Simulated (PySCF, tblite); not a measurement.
# C₃H₈S: changes of charge, electronic excitations, EPR parameters

Wanted: changes of charge, electronic excitations, EPR parameters for C₃H₈S (`CCCS`).

Computed with tblite 0.8.0 and PySCF 2.14.0 and routines of our own; the level stands in each step. Atoms count from 0.

## (1) The starting structure

12 atoms, charge 0, multiplicity 1; geometry from: start built from the parent or by distance geometry.

## (2) Geometry optimisation with GFN2-xTB

What the job is given:

```
{"job": {"kind": "relax", "xc": "GFN2-xTB", "basis": "xTB"}, "charge": 0, "multiplicity": 1}
C     -1.535800    -0.182100    -0.022200
C     -0.087500    -0.531100     0.043700
C      0.820800     0.637400    -0.313900
S      2.557700     0.211400    -0.239600
H     -1.828200     0.120500    -1.022300
H     -1.802700     0.647200     0.652900
H     -2.170100    -1.029400     0.250100
H      0.126000    -1.380400    -0.594900
H      0.156200    -0.874000     1.088000
H      0.614600     1.489800     0.357600
H      0.580300     0.965600    -1.346800
H      2.571100    -0.076300     1.095200
```

On the command line:

```
$ OMP_NUM_THREADS=1 python redox_run.py task.json out
```

The driver reads the jobs from task.json and runs them one after another.

Standard output:

```text
step      E/eV     max force
  0    -373.88689    1.611
  1    -373.95500    0.426
  2    -373.96213    0.204
  3    -373.96584    0.168
  4    -373.96749    0.166
  5    -373.96873    0.080
  6    -373.96922    0.055
  7    -373.96956    0.047
  8    -373.96981    0.061
  9    -373.96999    0.045
 10    -373.97010    0.031
 11    -373.97018    0.033
 12    -373.97027    0.031
 13    -373.97036    0.034
 14    -373.97043    0.025
 15    -373.97047    0.015
 16    -373.97050    0.013
 17    -373.97052    0.015
 18    -373.97054    0.012
 19    -373.97055    0.009
```

Step by step:

```
step  energy from step 0 (eV)  largest force (eV/Å)
   0                   0.0000                1.6113
   1                  -0.0681                0.4259
   2                  -0.0752                0.2036
   3                  -0.0790                0.1680
   4                  -0.0806                0.1660
   5                  -0.0818                0.0804
   6                  -0.0823                0.0554
   7                  -0.0827                0.0474
   8                  -0.0829                0.0609
   9                  -0.0831                0.0449
  10                  -0.0832                0.0311
  11                  -0.0833                0.0331
  12                  -0.0834                0.0310
  13                  -0.0835                0.0340
  14                  -0.0835                0.0250
  15                  -0.0836                0.0153
  16                  -0.0836                0.0125
  17                  -0.0836                0.0151
  18                  -0.0837                0.0124
  19                  -0.0837                0.0086
```

Distances of close pairs at the start and the end, largest changes first:

```
  bond  before (Å)  after (Å)  change (Å)
 C2–S3       1.790      1.827      +0.037
S3–H11       1.366      1.332      -0.034
 C0–C1       1.491      1.524      +0.033
 C1–H8       1.126      1.093      -0.033
C2–H10       1.110      1.090      -0.020
 C0–H5       1.102      1.088      -0.014
 C2–H9       1.105      1.090      -0.014
 C1–H7       1.084      1.092      +0.008
```

The final coordinates are the input of the step that follows.

## (3) Harmonic vibrations with GFN2-xTB

What the job is given:

```
{"job": {"kind": "ir", "xc": "GFN2-xTB", "basis": "xTB"}, "charge": 0, "multiplicity": 1}
C     -1.565994    -0.179210    -0.021591
C     -0.088868    -0.543547     0.067422
C      0.790691     0.639213    -0.302858
S      2.569889     0.229989    -0.231623
H     -1.826649     0.122922    -1.033241
H     -1.798503     0.642732     0.652139
H     -2.181184    -1.032374     0.252633
H      0.129455    -1.375976    -0.604562
H      0.146420    -0.865966     1.085094
H      0.615569     1.491238     0.354691
H      0.618592     0.947274    -1.333920
H      2.592981    -0.077667     1.063761
```

Standard output:

```text
mode    cm-1     km/mol
  1      97.6      1.55
  2     203.6     28.72
  3     225.7      0.46
  4     233.8     14.12
  5     358.7      1.60
  6     721.4      1.07
  7     762.7      1.91
  8     812.9     14.61
  9     903.0      1.54
 10     944.5      6.75
 11    1070.7      3.87
 12    1085.6      0.56
 13    1121.2      5.20
 14    1217.3      1.18
 15    1239.0      9.94
 16    1268.6      1.65
 17    1339.1      0.75
 18    1415.0      1.54
 19    1452.4      0.22
 20    1492.7      0.13
 21    1500.1      4.57
 22    1503.3      2.37
 23    2432.9    135.66
 24    2964.9     21.06
 25    2976.0     12.30
 26    2990.4     29.23
 27    3005.1     14.33
 28    3033.5     46.15
 29    3039.1     38.05
 30    3044.5     25.44
ZPE 265.902  H(298)-E 284.226  G(298)-E 189.676 kJ/mol  S 317.12 J/(mol K)
```

The strongest bands and the atoms that carry them (share of the mass-weighted mode):

```
cm⁻¹  km/mol                       atoms
 204    28.7           H11 67 %, H6 11 %
 813    14.6  H11 35 %, H8 14 %, H7 14 %
2433   135.7                    H11 97 %
2965    21.1                     H8 73 %
2990    29.2                     H7 76 %
3034    46.1                     H5 80 %
3039    38.0            H4 72 %, H6 13 %
3044    25.4            H6 79 %, H4 12 %
```

## (4) Optimising the geometry at PBE0-D3(BJ)/def2-SVP

The job, as its differences from that of step 3:

```diff
@@ -1,2 +1,2 @@
-{"job": {"kind": "ir", "xc": "GFN2-xTB", "basis": "xTB"}, "charge": 0, "multiplicity": 1}
+{"job": {"xc": "PBE0", "basis": "def2-SVP", "d3": "d3bj", "grid": 1, "kind": "geom"}, "charge": 0, "multiplicity": 1}
 C     -1.565994    -0.179210    -0.021591
```

Standard output:

```text
step   0  E = -516.83471922  max force = 0.014045
step   1  E = -516.83611360  max force = 0.003159
step   2  E = -516.83615717  max force = 0.000270
step   3  E = -516.83615611  max force = 0.000182
optimisation converged
```

Wall time 11 s (1 thread of Intel Xeon Platinum 8488C, shared host).

Relaxation path:

```
step  energy from step 0 (eV)  largest force component (eV/Å)
   0                   0.0000                          0.7222
   1                  -0.0379                          0.1624
   2                  -0.0391                          0.0139
   3                  -0.0391                          0.0094
```

Distances of close pairs at the start and the end, largest changes first:

```
  bond  before (Å)  after (Å)  change (Å)
S3–H11       1.332      1.351      +0.019
 C0–H4       1.088      1.102      +0.014
 C0–H5       1.088      1.102      +0.014
 C0–H6       1.087      1.100      +0.013
C2–H10       1.090      1.102      +0.012
 C2–H9       1.090      1.102      +0.012
 C1–H8       1.093      1.104      +0.011
 C1–H7       1.092      1.102      +0.010
```

The next job starts from the end point, and lists it.

```
                         at the end point                 value
  point group (found at 0.08 Å tolerance)                    C1
rotational constants (GHz, main isotopes)  24.084, 2.341, 2.249
                        dipole moment (D)                  1.68
```

## (5) Harmonic vibrations (C₃H₈S): PBE0-D3(BJ)/def2-SVP

What the job is given:

```
{"job": {"xc": "PBE0", "basis": "def2-SVP", "d3": "d3bj", "grid": 2, "kind": "hessian"}, "charge": 0, "multiplicity": 1}
C     -1.577634    -0.158074    -0.042190
C     -0.108964    -0.538704     0.070061
C      0.821549     0.612797    -0.274781
S      2.590177     0.190888    -0.239598
H     -1.834609     0.151961    -1.067795
H     -1.830114     0.678486     0.629021
H     -2.230245    -1.003701     0.221939
H      0.121406    -1.390452    -0.590697
H      0.111687    -0.883369     1.095331
H      0.637671     1.481767     0.377359
H      0.645133     0.954501    -1.307742
H      2.654109    -0.098920     1.078216
```

Standard output:

```text
coarse grid: 9848 points
cycle   1  E = -516.7587055489  dE =  9.962e-02  |g| = 2.784e-01  |ddm| = 3.226e+00
cycle   2  E = -516.7609491547  dE = -2.244e-03  |g| = 2.827e-01  |ddm| = 6.943e-01
cycle   3  E = -516.7827194752  dE = -2.177e-02  |g| = 3.011e-02  |ddm| = 3.072e-01
cycle   4  E = -516.7829266213  dE = -2.071e-04  |g| = 1.379e-02  |ddm| = 7.454e-02
cycle   5  E = -516.7829782915  dE = -5.167e-05  |g| = 3.545e-03  |ddm| = 2.323e-02
cycle   6  E = -516.7829812857  dE = -2.994e-06  |g| = 8.558e-04  |ddm| = 3.668e-03
final grid: 88352 points
cycle   7  E = -516.8361385166  dE = -1.642e-05  |g| = 7.362e-03  |ddm| = 2.417e-02
cycle   8  E = -516.8361303968  dE =  8.120e-06  |g| = 9.148e-03  |ddm| = 1.835e-02
cycle   9  E = -516.8361530626  dE = -2.267e-05  |g| = 5.548e-04  |ddm| = 1.086e-02
cycle  10  E = -516.8361531439  dE = -8.129e-08  |g| = 1.498e-04  |ddm| = 7.909e-04
cycle  11  E = -516.8361531495  dE = -5.580e-09  |g| = 2.587e-05  |ddm| = 1.502e-04
cycle  12  E = -516.8361531496  dE = -1.601e-10  |g| = 8.209e-06  |ddm| = 3.629e-05
cycle  13  E = -516.8361531497  dE = -2.160e-11  |g| = 1.193e-06  |ddm| = 1.369e-05
converged SCF energy = -516.8361531497

mode    cm-1
  1     118.7
  2     213.8
  3     236.8
  4     258.8
  5     370.8
  6     713.5
  7     749.9
  8     813.5
  9     919.5
 10     924.3
 11    1073.9
 12    1102.5
 13    1134.4
 14    1238.8
 15    1260.9
 16    1308.6
 17    1362.3
 18    1398.2
 19    1449.7
 20    1463.8
 21    1468.7
 22    1478.8
 23    2708.3
 24    3051.3
 25    3058.2
 26    3073.4
 27    3107.9
 28    3135.0
 29    3145.0
 30    3152.2
ZPE 272.099  H(298)-E 290.113  G(298)-E 196.285 kJ/mol  S 314.70 J/(mol K)
```

Wall time 2 min (1 thread of Intel Xeon Platinum 8488C, shared host); peak memory 1.4 GiB.

Zero-point energy 272.10 kJ/mol (xTB gave 265.90).

## (6) Single point (C₃H₈S): wB97X-D3(BJ)/ma-def2-TZVP

Geometry: PBE0-D3(BJ)/def2-SVP.

The job, as its differences from that of step 5:

```diff
@@ -1,2 +1,2 @@
-{"job": {"xc": "PBE0", "basis": "def2-SVP", "d3": "d3bj", "grid": 2, "kind": "hessian"}, "charge": 0, "multiplicity": 1}
+{"job": {"kind": "sp", "xc": "wB97X", "basis": "ma-def2-TZVP", "d3": "d3bj", "grid": 2}, "charge": 0, "multiplicity": 1}
 C     -1.577634    -0.158074    -0.042190
```

Standard output:

```text
coarse grid: 9848 points
cycle   1  E = -517.4565305936  dE =  2.572e-01  |g| = 2.483e-01  |ddm| = 2.248e+00
cycle   2  E = -517.4735647144  dE = -1.703e-02  |g| = 1.464e-01  |ddm| = 6.316e-01
cycle   3  E = -517.4784422064  dE = -4.877e-03  |g| = 3.495e-02  |ddm| = 2.243e-01
cycle   4  E = -517.4787919035  dE = -3.497e-04  |g| = 1.079e-02  |ddm| = 5.664e-02
cycle   5  E = -517.4788318146  dE = -3.991e-05  |g| = 3.379e-03  |ddm| = 2.023e-02
cycle   6  E = -517.4788362214  dE = -4.407e-06  |g| = 7.953e-04  |ddm| = 1.244e-02
final grid: 88352 points
cycle   7  E = -517.4725097239  dE = -3.486e-05  |g| = 3.135e-03  |ddm| = 3.710e-02
cycle   8  E = -517.4725108819  dE = -1.158e-06  |g| = 2.434e-03  |ddm| = 5.189e-03
cycle   9  E = -517.4725122072  dE = -1.325e-06  |g| = 2.073e-04  |ddm| = 1.908e-03
cycle  10  E = -517.4725122270  dE = -1.980e-08  |g| = 1.020e-04  |ddm| = 6.502e-04
cycle  11  E = -517.4725122301  dE = -3.133e-09  |g| = 2.441e-05  |ddm| = 1.602e-04
converged SCF energy = -517.4725122301
```

It took 7.7 s on 1 thread of Intel Xeon Platinum 8488C, shared host; peak memory 0.67 GiB.

## (7) Single point (C3H8S+ (doublet)): wB97X-D3(BJ)/ma-def2-TZVP

Geometry: PBE0-D3(BJ)/def2-SVP, that of another charge or spin state.

The job, as its differences from that of step 6:

```diff
@@ -1,2 +1,2 @@
-{"job": {"kind": "sp", "xc": "wB97X", "basis": "ma-def2-TZVP", "d3": "d3bj", "grid": 2}, "charge": 0, "multiplicity": 1}
+{"job": {"kind": "sp", "xc": "wB97X", "basis": "ma-def2-TZVP", "d3": "d3bj", "grid": 2}, "charge": 1, "multiplicity": 2}
 C     -1.577634    -0.158074    -0.042190
```

Standard output:

```text
final grid: 88352 points
cycle   1  E = -517.1212953692  dE = -4.061e-02  |g| = 1.570e-01  |ddm| = 5.679e-01
cycle   2  E = -517.1284214575  dE = -7.126e-03  |g| = 9.639e-02  |ddm| = 2.865e-01
cycle   3  E = -517.1315212753  dE = -3.100e-03  |g| = 9.866e-03  |ddm| = 8.628e-02
cycle   4  E = -517.1316161449  dE = -9.487e-05  |g| = 5.279e-03  |ddm| = 1.344e-02
cycle   5  E = -517.1316576331  dE = -4.149e-05  |g| = 1.825e-03  |ddm| = 9.876e-03
cycle   6  E = -517.1316703375  dE = -1.270e-05  |g| = 9.485e-04  |ddm| = 5.692e-03
cycle   7  E = -517.1316727918  dE = -2.454e-06  |g| = 4.585e-04  |ddm| = 2.350e-03
cycle   8  E = -517.1316735319  dE = -7.401e-07  |g| = 1.251e-04  |ddm| = 1.784e-03
cycle   9  E = -517.1316735840  dE = -5.211e-08  |g| = 5.312e-05  |ddm| = 4.260e-04
cycle  10  E = -517.1316735917  dE = -7.710e-09  |g| = 2.880e-05  |ddm| = 1.288e-04
converged SCF energy = -517.1316735917
```

Wall time 15 s (1 thread of Intel Xeon Platinum 8488C, shared host); peak memory 0.77 GiB.

## (8) Geometry optimisation with GFN2-xTB

This step treats C₃H₈S+ (doublet), labelled `CCC[SH+]` (the label fixes atoms and charge, not where charge and spin sit).

What the job is given:

```
{"job": {"kind": "relax", "xc": "GFN2-xTB", "basis": "xTB"}, "charge": 1, "multiplicity": 2}
C     -1.561400    -0.164200    -0.047500
C     -0.119700    -0.530000     0.047000
C      0.839000     0.605200    -0.271600
S      2.587700     0.205500    -0.260200
H     -1.837800     0.148100    -1.056500
H     -1.841100     0.676800     0.620200
H     -2.229800    -0.997900     0.210900
H      0.132900    -1.381400    -0.585700
H      0.120700    -0.890200     1.094100
H      0.628300     1.479100     0.382700
H      0.638200     0.950500    -1.314600
H      2.645700    -0.105600     1.078100
```

Standard output:

```text
step      E/eV     max force
  0    -360.31455    2.138
  1    -360.40749    0.418
  2    -360.41788    0.280
  3    -360.42862    0.243
  4    -360.43445    0.215
  5    -360.43764    0.168
  6    -360.43925    0.113
  7    -360.44062    0.114
  8    -360.44181    0.118
  9    -360.44255    0.077
 10    -360.44294    0.061
 11    -360.44325    0.055
 12    -360.44373    0.078
 13    -360.44432    0.087
 14    -360.44480    0.060
 15    -360.44513    0.053
 16    -360.44549    0.072
 17    -360.44600    0.100
 18    -360.44672    0.104
 19    -360.44754    0.085
 20    -360.44838    0.090
 21    -360.44921    0.076
 22    -360.45009    0.082
 23    -360.45093    0.081
 24    -360.45152    0.072
 25    -360.45193    0.065
 26    -360.45226    0.057
 27    -360.45265    0.067
 28    -360.45309    0.058
 29    -360.45344    0.066
 30    -360.45367    0.042
 31    -360.45384    0.038
 32    -360.45401    0.031
 33    -360.45418    0.029
 34    -360.45434    0.031
 35    -360.45450    0.034
 36    -360.45464    0.030
 37    -360.45473    0.020
 38    -360.45477    0.019
 39    -360.45479    0.011
 40    -360.45480    0.008
```

Step by step: (not every step is listed)

```
step  energy from step 0 (eV)  largest force (eV/Å)
   0                   0.0000                2.1380
   1                  -0.0929                0.4182
   2                  -0.1033                0.2798
   3                  -0.1141                0.2433
   4                  -0.1199                0.2152
   5                  -0.1231                0.1677
   6                  -0.1247                0.1125
   7                  -0.1261                0.1140
   8                  -0.1273                0.1176
  10                  -0.1284                0.0606
  12                  -0.1292                0.0781
  14                  -0.1302                0.0600
  16                  -0.1309                0.0722
  18                  -0.1322                0.1042
  20                  -0.1338                0.0896
  22                  -0.1355                0.0819
  24                  -0.1370                0.0721
  26                  -0.1377                0.0572
  28                  -0.1385                0.0576
  30                  -0.1391                0.0420
  32                  -0.1395                0.0306
  34                  -0.1398                0.0313
  35                  -0.1399                0.0338
  36                  -0.1401                0.0297
  37                  -0.1402                0.0205
  38                  -0.1402                0.0194
  39                  -0.1402                0.0112
  40                  -0.1402                0.0078
```

Distances of close pairs at the start and the end, largest changes first:

```
  bond  before (Å)  after (Å)  change (Å)
 C1–H8       1.133      1.094      -0.040
 C0–C1       1.490      1.515      +0.024
S3–H11       1.375      1.352      -0.024
C2–H10       1.117      1.093      -0.023
 C0–H5       1.110      1.090      -0.019
 C2–H9       1.112      1.098      -0.013
 C0–H6       1.099      1.090      -0.009
 C1–H7       1.090      1.097      +0.006
```

The end geometry stands in the next job.

## (9) Infrared spectrum with GFN2-xTB

What the job is given:

```
{"job": {"kind": "ir", "xc": "GFN2-xTB", "basis": "xTB"}, "charge": 1, "multiplicity": 2}
C     -1.553568    -0.149516    -0.032654
C     -0.090529    -0.517267     0.103591
C      0.824525     0.620188    -0.340480
S      2.588973     0.348140    -0.165284
H     -1.778550     0.235646    -1.023957
H     -1.864754     0.590504     0.705392
H     -2.165756    -1.032567     0.152950
H      0.115310    -1.381571    -0.539381
H      0.121187    -0.822601     1.132121
H      0.600373     1.505596     0.269655
H      0.657007     0.901387    -1.383743
H      2.548346    -0.302130     1.018860
```

Standard output:

```text
mode    cm-1     km/mol
  1      89.0      1.83
  2     151.6     34.61
  3     214.6      2.20
  4     244.2      5.37
  5     345.2      4.15
  6     680.6      9.73
  7     736.1      1.58
  8     782.3     34.61
  9     865.7      8.96
 10     921.5     16.10
 11     964.9      8.91
 12    1062.9     14.57
 13    1079.3     41.96
 14    1114.5      2.04
 15    1182.5      2.90
 16    1215.8      0.92
 17    1262.4     20.58
 18    1324.9     22.47
 19    1362.5     52.52
 20    1388.9    327.58
 21    1418.0     26.54
 22    1439.6     84.97
 23    2304.1    143.02
 24    2882.2     29.84
 25    2920.1     43.85
 26    2965.2     15.32
 27    2975.9      6.12
 28    2991.4      2.78
 29    3013.2    142.39
 30    3054.5     10.29
ZPE 256.918  H(298)-E 275.810  G(298)-E 178.402 kJ/mol  S 326.71 J/(mol K)
```

The strongest bands and the atoms that carry them (share of the mass-weighted mode):

```
cm⁻¹  km/mol                               atoms
 152    34.6                            H11 74 %
1079    42.0                    C1 38 %, C0 30 %
1362    52.5  H8 25 %, H4 22 %, H7 15 %, H6 14 %
1389   327.6  H5 40 %, H6 33 %, C0 14 %, H4 10 %
1440    85.0           H4 32 %, H5 32 %, H6 26 %
2304   143.0                            H11 97 %
2920    43.9                             H7 89 %
3013   142.4                    H6 53 %, H5 42 %
```

## (10) Optimising the geometry at PBE0-D3(BJ)/def2-SVP

This step treats C3H8S+ (doublet), labelled `CCC[SH+]` (the label fixes atoms and charge, not where charge and spin sit).

The job, as its differences from that of step 9:

```diff
@@ -1,2 +1,2 @@
-{"job": {"kind": "ir", "xc": "GFN2-xTB", "basis": "xTB"}, "charge": 1, "multiplicity": 2}
+{"job": {"xc": "PBE0", "basis": "def2-SVP", "d3": "d3bj", "grid": 1, "kind": "geom"}, "charge": 1, "multiplicity": 2}
 C     -1.553568    -0.149516    -0.032654
```

Standard output:

```text
step   0  E = -516.50245370  max force = 0.009719
step   1  E = -516.50439494  max force = 0.003634
step   2  E = -516.50462381  max force = 0.002698
step   3  E = -516.50475205  max force = 0.000894
step   4  E = -516.50476733  max force = 0.000765
step   5  E = -516.50476826  max force = 0.000240
optimisation converged
```

It took 27 s on 1 thread of Intel Xeon Platinum 8488C, shared host.

The steps of the relaxation:

```
step  energy from step 0 (eV)  largest force component (eV/Å)
   0                   0.0000                          0.4998
   1                  -0.0528                          0.1869
   2                  -0.0591                          0.1387
   3                  -0.0625                          0.0460
   4                  -0.0630                          0.0393
   5                  -0.0630                          0.0123
```

Close pairs (by a distance rule), those that changed most:

```
  bond  before (Å)  after (Å)  change (Å)
 C1–C2       1.526      1.557      +0.031
 C2–S3       1.794      1.776      -0.018
S3–H11       1.352      1.365      +0.013
 C0–H4       1.087      1.099      +0.012
 C0–H6       1.090      1.102      +0.011
 C0–H5       1.090      1.099      +0.009
 C0–C1       1.515      1.523      +0.008
 C1–H8       1.094      1.101      +0.008
```

The final coordinates are the input of the step that follows.

```
                         at the end point                 value
  point group (found at 0.08 Å tolerance)                    C1
rotational constants (GHz, main isotopes)  22.764, 2.442, 2.334
                                     ⟨S²⟩                 0.754
```

(Continued in part 2 of 3.)
